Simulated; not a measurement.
System: CsCl-type TlBr. Method: r²SCANh (PAW).

Numerical settings: plane-wave cutoff 600 eV, 6×6×6 k mesh, scalar-relativistic PAW data made under PBE.

Computed at the level's own relaxed cell.

```xyz
2
Lattice="3.9980 0.0000 0.0000 0.0000 3.9980 0.0000 0.0000 0.0000 3.9980" Properties=species:S:1:pos:R:3 pbc="T T T"
Tl     0.0000     0.0000     0.0000
Br     1.9990     1.9990     1.9990
```

Question: Give the elastic tensor (Voigt notation, GPa, ions relaxed, in the Cartesian axes of the cell as printed).

Answer: 
```
   42.2    15.5    15.5     0.0     0.0     0.0
   15.5    42.2    15.5     0.0     0.0     0.0
   15.5    15.5    42.2     0.0     0.0     0.0
    0.0     0.0     0.0     8.5     0.0     0.0
    0.0     0.0     0.0     0.0     8.5     0.0
    0.0     0.0     0.0     0.0     0.0     8.5
```

Spin–orbit coupling is not included; it can shift volumes and moduli of such heavy elements.
